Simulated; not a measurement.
# SiH₂NO+: two vibrations frozen in

Aim: map the energy of H₂NOSi, SMILES N#[Si][OH2+], charge +1 over two coordinates, and find its wells, ridges and stiffness.

Computed with an electronic-structure code. Level: RKS SPW92 (LDA)/def2-TZVP.

## Step 1: Starting geometry

5 atoms, charge 1, spin multiplicity 1.

Atoms are counted from 1 here; the program's logs count them from 0.

Bond lengths: N1–Si2 1.583 Å, Si2–O3 1.858 Å, O3–H4 0.992 Å, O3–H5 0.992 Å. Angles: N1–Si2–O3 179.8°, Si2–O3–H4 124.4°, Si2–O3–H5 124.4°, H4–O3–H5 111.1°.

Coordinates:

```
atom    x (Å)    y (Å)    z (Å)
  N1  -0.5107  -1.8019   1.8116
 Si2  -0.1993  -0.7091   0.7091
  O3   0.1637   0.5778  -0.5806
  H4  -0.2528   0.6033  -1.4807
  H5   0.7992   1.3299  -0.4593
```

This geometry comes from a loose relaxation at PBE in a small basis, which is not shown.

## Step 2: Geometry optimisation

The input, input.yaml:

```yaml
crystal:
  periodic: [false, false, false]
  atoms:
    - { symbol: "N", position_ang: [-0.510709, -1.801885, 1.81157] }
    - { symbol: Si, position_ang: [-0.19935, -0.709099, 0.709067] }
    - { symbol: O, position_ang: [0.163688, 0.577771, -0.580611] }
    - { symbol: H, position_ang: [-0.252833, 0.603333, -1.480669] }
    - { symbol: H, position_ang: [0.799204, 1.329879, -0.459348] }
total_charge: 1
basis:
  gaussian: { orbitals: def2-TZVP }
hamiltonian:
  xc: lda
output:
  forces: true
relax:
  f_tol: 0.003
  max_steps: 120
```

The run is started by

```
$ dft run input.yaml --threads 1 --pin off --max-ram 2560MiB --backend cpu --events-out ev --progress --plain --runs-dir out
```

The log of the run, shortened:

```text
Warning: RAYON_NUM_THREADS=1 ignored (pool sized by the plan → 1); use --threads N
[...]
Functional definition: SPW92
[...]
646 factors; their error is unknown
[...]
mean field -11378.37689414 eV, -418.1476383188 hartree, gradient 6.7e-5 eV, S^2 0.000000; 2 other end points of the search recorded, 0 dependent functions left out
[...]
reference -11378.37692389 eV, -418.1476394119 hartree; 15, 15 occupied and 96, 96 virtual orbitals, 646 factors
relax step   1: F+E_penalty+E_count = -11378.37689414 eV  Δ(F+E_penalty+E_count) = +0.000e0 eV  max|allowed force component| = 7.328e-1 eV/Å  Δτ_max = 0.0000 Å  (63 SCF iters, accepted)
[...]
relax step   6: F+E_penalty+E_count = -11378.41028212 eV  Δ(F+E_penalty+E_count) = -5.498e-7 eV  max|allowed force component| = 1.011e-2 eV/Å  Δτ_max = 0.0009 Å  (22 SCF iters, accepted)
[...]
relax step  11: F+E_penalty+E_count = -11378.41505185 eV  Δ(F+E_penalty+E_count) = -4.259e-3 eV  max|allowed force component| = 7.529e-2 eV/Å  Δτ_max = 0.0465 Å  (30 SCF iters, accepted)
[...]
relax step  16: F+E_penalty+E_count = -11378.42601626 eV  Δ(F+E_penalty+E_count) = -4.256e-3 eV  max|allowed force component| = 1.108e-1 eV/Å  Δτ_max = 0.0991 Å  (31 SCF iters, accepted)
[...]
relax step  19: F+E_penalty+E_count = -11378.42918661 eV  Δ(F+E_penalty+E_count) = -2.148e-4 eV  max|allowed force component| = 5.398e-3 eV/Å  Δτ_max = 0.0048 Å  (33 SCF iters, accepted)
[...]
relax step  20: F+E_penalty+E_count = -11378.42920073 eV  Δ(F+E_penalty+E_count) = -1.412e-5 eV  max|allowed force component| = 4.355e-4 eV/Å  Δτ_max = 0.0046 Å  (32 SCF iters, accepted)
646 factors; their error is unknown
[...]
mean field -11378.42920073 eV, -418.1495605504 hartree, gradient 6.9e-5 eV, S^2 0.000000; 3 other end points of the search recorded, 0 dependent functions left out
[...]
reference -11378.42923023 eV, -418.1495616348 hartree; 15, 15 occupied and 96, 96 virtual orbitals, 646 factors
Total energy: -11378.42923023 eV, -418.1495616348 hartree
Atom 0 at    -0.235769    -1.541194     1.843497 Å, force    -0.000187    -0.000108     0.000385 eV/Å
Atom 1 at    -0.434612    -0.861788     0.443650 Å, force     0.000263    -0.000016    -0.000382 eV/Å
Atom 2 at     0.102969     0.514177    -0.567425 Å, force     0.000088     0.000436    -0.000367 eV/Å
Atom 3 at    -0.205978     0.723606    -1.485496 Å, force    -0.000167    -0.000155     0.000356 eV/Å
Atom 4 at     0.773390     1.165199    -0.234216 Å, force     0.000002    -0.000156     0.000007 eV/Å
Dipole moment:     0.201555     1.089985    -1.236685 e Å
```

Wall time 14 s (1 thread of Intel Xeon 6975P-C (Granite Rapids), shared host); peak memory 0.17 GiB.

Relaxation path: (the energy doesn't fall at every step)

```
step  energy from step 1 (eV)  largest force component (eV/Å)
   1                   0.0000                          0.7328
   2                  -0.0207                          0.3632
   3                  -0.0333                          0.0370
   4                  -0.0334                          0.0103
   5                  -0.0334                          0.0099
   6                  -0.0334                          0.0101
   7                  -0.0334                          0.0112
   8                  -0.0332                          0.0599
   9                  -0.0335                          0.0211
  10                  -0.0339                          0.1719
  11                  -0.0382                          0.0753
  12                  -0.0412                          0.2123
  13                  -0.0417                          0.2543
  14                  -0.0309                          1.1065
  15                  -0.0449                          0.4625
  16                  -0.0491                          0.1108
  17                  -0.0521                          0.0918
  18                  -0.0507                          0.2642
  19                  -0.0523                          0.0054
  20                  -0.0523                          0.0004
```

Bond lengths before and after, largest changes first:

```
  bond  before (Å)  after (Å)  change (Å)
Si2–O3       1.858      1.790      -0.068
N1–Si2       1.583      1.569      -0.015
 O3–H4       0.992      0.991      -0.001
 O3–H5       0.992      0.992      +0.000
```

## Step 3: Reference: SiH₂NO+ by itself

The input, input.yaml:

```yaml
crystal:
  periodic: [false, false, false]
  atoms:
    - { symbol: "N", position_ang: [-0.235769, -1.541194, 1.843497] }
    - { symbol: Si, position_ang: [-0.434612, -0.861788, 0.44365] }
    - { symbol: O, position_ang: [0.102969, 0.514177, -0.567425] }
    - { symbol: H, position_ang: [-0.205978, 0.723606, -1.485496] }
    - { symbol: H, position_ang: [0.77339, 1.165199, -0.234216] }
total_charge: 1
basis:
  gaussian: { orbitals: def2-TZVP }
hamiltonian:
  xc: lda
phonons: {}
```

The run is started by

```
$ dft run input.yaml --threads 1 --pin off --max-ram 2560MiB --backend cpu --events-out ev --progress --plain --runs-dir out
```

The log of the run, shortened:

```text
Warning: RAYON_NUM_THREADS=1 ignored (pool sized by the plan → 1); use --threads N
[...]
[... 1 set-up line as earlier in the session ...]
[...]
646 factors; their error is unknown
[...]
mean field -11378.42920165 eV, -418.1495605842 hartree, gradient 3.8e-5 eV, S^2 0.000000; 2 other end points of the search recorded, 0 dependent functions left out
[...]
reference -11378.42923114 eV, -418.1495616682 hartree; 15, 15 occupied and 96, 96 virtual orbitals, 646 factors
[...]
646 factors; their error is unknown
[...]
mean field -11378.42919884 eV, -418.1495604811 hartree, gradient 2.2e-6 eV, S^2 0.000000; 0 other end points of the search recorded, 0 dependent functions left out
[...]
reference -11378.42922834 eV, -418.1495615650 hartree; 15, 15 occupied and 96, 96 virtual orbitals, 646 factors
[...]
646 factors; their error is unknown
[...]
646 factors; their error is unknown
mean field -11378.42917461 eV, -418.1495595906 hartree, gradient 2.1e-6 eV, S^2 0.000000; 0 other end points of the search recorded, 0 dependent functions left out
[...]
reference -11378.42920411 eV, -418.1495606746 hartree; 15, 15 occupied and 96, 96 virtual orbitals, 646 factors
Total energy: -11378.42923114 eV, -418.1495616682 hartree
Atom 0 at    -0.235769    -1.541194     1.843497 Å, force    -0.000173    -0.000093     0.000385 eV/Å
Atom 1 at    -0.434612    -0.861788     0.443650 Å, force     0.000240    -0.000030    -0.000397 eV/Å
Atom 2 at     0.102969     0.514177    -0.567425 Å, force     0.000108     0.000443    -0.000345 eV/Å
Atom 3 at    -0.205978     0.723606    -1.485496 Å, force    -0.000166    -0.000154     0.000356 eV/Å
Atom 4 at     0.773390     1.165199    -0.234216 Å, force    -0.000010    -0.000166     0.000001 eV/Å
Dipole moment:     0.201555     1.089984    -1.236684 e Å
Vibrations: 92.63 147.44 283.06 561.92 697.41 1169.06 1530.86 3456.46 3538.61 cm⁻¹, zero-point energy 0.711511 eV
```

It took 14 s on 1 thread of Intel Xeon 6975P-C (Granite Rapids), shared host; peak memory 0.14 GiB.

## Step 4: The grid

First coordinate, normal mode 2 (147 cm⁻¹): 15 values from −0.584 amu½·Å. Second coordinate, normal mode 6 (1169 cm⁻¹): 15 values from −0.345 amu½·Å.

Nothing else is relaxed (straight displacements along the two mass-weighted modes). Energies count from the relaxed molecule at the same level. Points are written as (first, second).

The patterns, per unit of each coordinate (Å):

```
atom      x1      y1      z1      x2      y2      z2
  N1   0.057  -0.043  -0.029   0.025  -0.095   0.189
 Si2  -0.045   0.034   0.023  -0.008   0.056  -0.098
  O3   0.014  -0.011  -0.007  -0.007  -0.013   0.006
  H4   0.567  -0.434  -0.290  -0.004  -0.008   0.004
  H5  -0.336   0.257   0.173  -0.005  -0.021   0.022
```

Below, 3 of the grid's runs; all are launched alike.

## Step 5: Point (0.000 amu½·Å, 0.000 amu½·Å)

input.yaml: that of step 3 with these lines changed.

```diff
@@ -13,2 +13,3 @@
   xc: lda
-phonons: {}
+output:
+  forces: true
```

The run is started by

```
$ dft run input.yaml --threads 1 --pin off --max-ram 2560MiB --backend cpu --events-out ev --progress --plain --runs-dir out
```

The log of the run, shortened:

```text
Warning: RAYON_NUM_THREADS=1 ignored (pool sized by the plan → 1); use --threads N
[...]
[... 1 set-up line as earlier in the session ...]
[...]
646 factors; their error is unknown
[...]
mean field -11378.42920165 eV, -418.1495605842 hartree, gradient 3.8e-5 eV, S^2 0.000000; 2 other end points of the search recorded, 0 dependent functions left out
[...]
reference -11378.42923114 eV, -418.1495616682 hartree; 15, 15 occupied and 96, 96 virtual orbitals, 646 factors
Total energy: -11378.42923114 eV, -418.1495616682 hartree
Atom 0 at    -0.235769    -1.541194     1.843497 Å, force    -0.000173    -0.000093     0.000385 eV/Å
Atom 1 at    -0.434612    -0.861788     0.443650 Å, force     0.000240    -0.000030    -0.000397 eV/Å
Atom 2 at     0.102969     0.514177    -0.567425 Å, force     0.000108     0.000443    -0.000345 eV/Å
Atom 3 at    -0.205978     0.723606    -1.485496 Å, force    -0.000166    -0.000154     0.000356 eV/Å
Atom 4 at     0.773390     1.165199    -0.234216 Å, force    -0.000010    -0.000166     0.000001 eV/Å
Dipole moment:     0.201555     1.089984    -1.236684 e Å
```

It took 0.81 s on 1 thread of Intel Xeon 6975P-C (Granite Rapids), shared host; peak memory 0.13 GiB.

That is 0.000 eV from the zero.

## Step 6: Point (0.501 amu½·Å, 0.345 amu½·Å)

The input, input.yaml:

```yaml
crystal:
  periodic: [false, false, false]
  atoms:
    - { symbol: "N", position_ang: [-0.199014, -1.595324, 1.894303] }
    - { symbol: Si, position_ang: [-0.459738, -0.825584, 0.420978] }
    - { symbol: O, position_ang: [0.107807, 0.504226, -0.568989] }
    - { symbol: H, position_ang: [0.076248, 0.503289, -1.629087] }
    - { symbol: H, position_ang: [0.603719, 1.286897, -0.140119] }
total_charge: 1
basis:
  gaussian: { orbitals: def2-TZVP }
hamiltonian:
  xc: lda
output:
  forces: true
```

The run is started by

```
$ dft run input.yaml --threads 1 --pin off --max-ram 2560MiB --backend cpu --events-out ev --progress --plain --runs-dir out
```

The log of the run, shortened:

```text
Warning: RAYON_NUM_THREADS=1 ignored (pool sized by the plan → 1); use --threads N
[...]
[... 1 set-up line as earlier in the session ...]
[...]
646 factors; their error is unknown
[...]
mean field -11378.05602986 eV, -418.1358467738 hartree, gradient 3.2e-5 eV, S^2 0.000000; 2 other end points of the search recorded, 0 dependent functions left out
[...]
reference -11378.05605943 eV, -418.1358478607 hartree; 15, 15 occupied and 96, 96 virtual orbitals, 646 factors
Total energy: -11378.05605943 eV, -418.1358478607 hartree
Atom 0 at    -0.199014    -1.595324     1.894303 Å, force    -0.567518     1.818091    -3.317143 eV/Å
Atom 1 at    -0.459738    -0.825584     0.420978 Å, force     0.372757    -2.228057     3.530130 eV/Å
Atom 2 at     0.107807     0.504226    -0.568989 Å, force     0.473438     0.899623    -1.813530 eV/Å
Atom 3 at     0.076248     0.503289    -1.629087 Å, force     0.184214     0.247397     2.333286 eV/Å
Atom 4 at     0.603719     1.286897    -0.140119 Å, force    -0.462891    -0.737054    -0.732744 eV/Å
Dipole moment:     0.262357     1.115775    -1.261972 e Å
```

Run time: 0.85 s. Hardware: 1 thread of Intel Xeon 6975P-C (Granite Rapids), shared host; peak memory 0.13 GiB.

That is 0.373 eV from the zero.

## Step 7: Grid point (−0.417 amu½·Å, 0.197 amu½·Å)

The input, input.yaml:

```yaml
crystal:
  periodic: [false, false, false]
  atoms:
    - { symbol: "N", position_ang: [-0.254498, -1.54206, 1.892851] }
    - { symbol: Si, position_ang: [-0.417547, -0.864972, 0.414758] }
    - { symbol: O, position_ang: [0.095599, 0.516243, -0.563313] }
    - { symbol: H, position_ang: [-0.4433, 0.903057, -1.363935] }
    - { symbol: H, position_ang: [0.912493, 1.053687, -0.301889] }
total_charge: 1
basis:
  gaussian: { orbitals: def2-TZVP }
hamiltonian:
  xc: lda
output:
  forces: true
```

The run is started by

```
$ dft run input.yaml --threads 1 --pin off --max-ram 2560MiB --backend cpu --events-out ev --progress --plain --runs-dir out
```

The log of the run, shortened:

```text
Warning: RAYON_NUM_THREADS=1 ignored (pool sized by the plan → 1); use --threads N
[...]
[... 1 set-up line as earlier in the session ...]
[...]
646 factors; their error is unknown
[...]
mean field -11378.27552584 eV, -418.1439131024 hartree, gradient 1.5e-5 eV, S^2 0.000000; 2 other end points of the search recorded, 0 dependent functions left out
[...]
reference -11378.27555546 eV, -418.1439141911 hartree; 15, 15 occupied and 96, 96 virtual orbitals, 646 factors
Total energy: -11378.27555546 eV, -418.1439141911 hartree
Atom 0 at    -0.254498    -1.542060     1.892851 Å, force    -0.203138     1.047656    -2.268864 eV/Å
Atom 1 at    -0.417547    -0.864972     0.414758 Å, force     0.095500    -1.242691     2.384361 eV/Å
Atom 2 at     0.095599     0.516243    -0.563313 Å, force    -0.258507     0.996401    -1.094396 eV/Å
Atom 3 at    -0.443300     0.903057    -1.363935 Å, force     1.056039    -0.521949     1.328988 eV/Å
Atom 4 at     0.912493     1.053687    -0.301889 Å, force    -0.689894    -0.279417    -0.350088 eV/Å
Dipole moment:     0.197872     1.137790    -1.234526 e Å
```

Run time: 0.85 s. Hardware: 1 thread of Intel Xeon 6975P-C (Granite Rapids), shared host; peak memory 0.12 GiB.

On the map this point reads 0.154 eV.

## Step 8: Energy over the grid

214 points were computed, 11 more follow by symmetry. Energies in eV, from the relaxed molecule at the same level:

```tsv
normal mode 6 (1169 cm⁻¹) (amu½·Å) ↓, normal mode 2 (147 cm⁻¹) (amu½·Å) →	−0.584	−0.501	−0.417	−0.334	−0.250	−0.167	−0.083	0.000	0.083	0.167	0.250	0.334	0.417	0.501	0.584
0.345	0.459	0.373	0.315	0.278	0.259	0.250	0.247	0.247	0.247	0.250	0.259	0.279	0.315	0.373	0.459
0.296	0.398	0.312	0.254	0.218	0.198	0.190	0.187	0.186	0.187	0.190	0.198	0.218	0.254	0.312	0.398
0.247	0.343	0.258	0.200	0.164	0.145	0.136	0.134	0.133	0.134	0.136	0.145	0.164	0.200	0.258	0.344
0.197	0.297	0.212	0.154	0.118	0.099	0.091	0.088	0.087	0.088	0.091	0.099	0.118	0.154	0.212	0.297
0.148	0.259	0.174	0.116	0.081	0.062	0.054	0.051	0.051	0.051	0.054	0.062	0.081	0.116	0.174	0.259
0.099	0.230	0.146	0.088	0.053	0.034	0.026	0.024	0.023	0.024	0.026	0.034	0.053	0.088	0.146	0.231
0.049	0.212	0.128	0.070	0.035	0.017	0.009	0.006	0.006	0.006	0.009	0.017	0.035	0.070	0.128	0.212
0.000	0.205	0.120	0.063	0.029	0.011	0.003	0.000	0.000	0.000	0.003	0.011	0.029	0.064	0.121	0.205
−0.049	0.209	0.126	0.069	0.035	0.017	0.009	0.007	0.006	0.007	0.009	0.017	0.035	0.069	0.126	0.210
−0.099	0.227	0.144	0.088	0.054	0.036	0.028	0.026	0.026	0.026	0.028	0.036	0.054	0.088	0.144	0.228
−0.148	0.260	0.177	0.121	0.087	0.070	0.062	0.060	0.060	0.060	0.062	0.070	0.087	0.121	0.177	0.260
−0.197	0.308	0.225	0.170	0.136	0.119	0.112	0.110	0.110	0.110	0.112	0.119	0.136	0.170	0.225	0.308
−0.247	0.373	0.291	0.236	0.203	0.186	0.179	0.177	0.177	0.177	0.179	0.186	0.203	0.236	0.291	0.373
−0.296	0.456	0.375	0.320	0.288	0.271	0.265	0.263	0.263	0.263	0.265	0.271	0.288	0.320	0.375	0.456
−0.345	0.559	0.478	0.425	0.393	0.377	0.370	0.369	0.369	0.369	0.370	0.377	0.393	0.425	0.479	0.559
```

The largest force on an atom (eV/Å) at each point:

| normal mode 6 (1169 cm⁻¹) (amu½·Å) ↓, normal mode 2 (147 cm⁻¹) (amu½·Å) → | −0.584 | −0.501 | −0.417 | −0.334 | −0.250 | −0.167 | −0.083 | 0.000 | 0.083 | 0.167 | 0.250 | 0.334 | 0.417 | 0.501 | 0.584 |
| --- | --- | --- | --- | --- | --- | --- | --- | --- | --- | --- | --- | --- | --- | --- | --- |
| 0.345 | 4.2 | 4.2 | 4.2 | 4.2 | 4.2 | 4.2 | 4.2 | 4.2 | 4.2 | 4.2 | 4.2 | 4.2 | 4.2 | 4.2 | 4.2 |
| 0.296 | 3.7 | 3.7 | 3.7 | 3.7 | 3.8 | 3.8 | 3.8 | 3.8 | 3.8 | 3.8 | 3.8 | 3.7 | 3.7 | 3.7 | 3.7 |
| 0.247 | 3.2 | 3.2 | 3.2 | 3.2 | 3.2 | 3.2 | 3.2 | 3.2 | 3.2 | 3.2 | 3.2 | 3.2 | 3.2 | 3.2 | 3.2 |
| 0.197 | 2.9 | 2.7 | 2.7 | 2.7 | 2.7 | 2.7 | 2.7 | 2.7 | 2.7 | 2.7 | 2.7 | 2.7 | 2.7 | 2.7 | 2.9 |
| 0.148 | 2.9 | 2.4 | 2.1 | 2.1 | 2.1 | 2.1 | 2.1 | 2.1 | 2.1 | 2.1 | 2.1 | 2.1 | 2.1 | 2.4 | 2.9 |
| 0.099 | 2.9 | 2.4 | 1.8 | 1.5 | 1.5 | 1.5 | 1.5 | 1.5 | 1.5 | 1.5 | 1.5 | 1.5 | 1.8 | 2.4 | 2.9 |
| 0.049 | 2.9 | 2.4 | 1.8 | 1.2 | 0.8 | 0.8 | 0.8 | 0.8 | 0.8 | 0.8 | 0.8 | 1.2 | 1.8 | 2.4 | 2.9 |
| 0.000 | 3.0 | 2.4 | 1.8 | 1.2 | 0.7 | 0.3 | 0.1 | 0.0 | 0.1 | 0.3 | 0.7 | 1.2 | 1.8 | 2.4 | 3.0 |
| −0.049 | 3.0 | 2.4 | 1.8 | 1.2 | 0.8 | 0.8 | 0.8 | 0.8 | 0.8 | 0.8 | 0.8 | 1.2 | 1.8 | 2.4 | 3.0 |
| −0.099 | 3.0 | 2.4 | 1.8 | 1.7 | 1.7 | 1.7 | 1.7 | 1.7 | 1.7 | 1.7 | 1.7 | 1.7 | 1.8 | 2.4 | 3.0 |
| −0.148 | 3.0 | 2.7 | 2.7 | 2.7 | 2.7 | 2.7 | 2.7 | 2.7 | 2.7 | 2.7 | 2.7 | 2.7 | 2.7 | 2.7 | 3.0 |
| −0.197 | 3.7 | 3.7 | 3.7 | 3.7 | 3.7 | 3.7 | 3.7 | 3.7 | 3.7 | 3.7 | 3.7 | 3.7 | 3.7 | 3.7 | 3.7 |
| −0.247 | 4.8 | 4.8 | 4.8 | 4.8 | 4.8 | 4.9 | 4.9 | 4.9 | 4.9 | 4.9 | 4.8 | 4.8 | 4.8 | 4.8 | 4.8 |
| −0.296 | 6.0 | 6.0 | 6.0 | 6.1 | 6.1 | 6.1 | 6.1 | 6.1 | 6.1 | 6.1 | 6.1 | 6.1 | 6.0 | 6.0 | 6.0 |
| −0.345 | 7.3 | 7.3 | 7.4 | 7.4 | 7.4 | 7.4 | 7.4 | 7.4 | 7.4 | 7.4 | 7.4 | 7.4 | 7.4 | 7.3 | 7.3 |

## Step 9: Outcome

```
                       quantity                                                                                                 value
                   lowest point                                                                (0.000 amu½·Å, 0.000 amu½·Å), 0.000 eV
         highest computed point                                              (0.584 amu½·Å, −0.345 amu½·Å), 0.559 eV above the lowest
largest force on an atom (eV/Å)  0.0 at (0.000 amu½·Å, 0.000 amu½·Å) to 7.4 at (0.000 amu½·Å, −0.345 amu½·Å); 0.0 at the lowest point
        time for the whole task                                                                      3.4 min on 1 thread, shared host
```

The lowest computed point is at (0.000 amu½·Å, 0.000 amu½·Å), 0.000 eV from the relaxed molecule at the same level. The highest computed point, (0.584 amu½·Å, −0.345 amu½·Å), lies 0.559 eV above the lowest.
